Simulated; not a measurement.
System: O, charge 0, triplet.

Total energies in hartree. UHF or UKS for unpaired electrons; spin-orbit terms are left out. Correlated methods leave the cores frozen. No relativity.

```csv
species,HF/aug-cc-pVTZ,CCSD(T)/aug-cc-pVTZ,HF/aug-cc-pVQZ,CCSD(T)/aug-cc-pVQZ,CCSDT(Q)/aug-cc-pVQZ
1: O (triplet),-74.81298,-74.97895,-74.81763,-74.99527,-74.99567
2: O- (doublet),-74.79222,-75.02788,-74.79659,-75.04668,-75.04774
```

Work out the electron affinity (O- (doublet) against O (triplet)) in eV: take Hartree-Fock from aug-cc-pVQZ, extrapolate the CCSD(T) correlation energy as X^-3 (X = 3, 4), and add CCSDT(Q) - CCSD(T) in aug-cc-pVQZ. 1 hartree = 27.211 eV.


Species 1: correlation (64·(-0.17764) - 27·(-0.16597))/37 = -0.18616; step -0.00040; E1 = -74.81763 + (-0.18616) + (-0.00040) = -75.00419
Species 2: correlation (64·(-0.25009) - 27·(-0.23566))/37 = -0.26062; step -0.00106; E2 = -74.79659 + (-0.26062) + (-0.00106) = -75.05827
+1·E1 -1·E2 = 0.05408 hartree = 1.47 eV. Measured: 1.46 eV (pymatgen's periodic table). The composite differs from it by +0.01 eV; core, relativistic and spin-orbit terms are not in it.
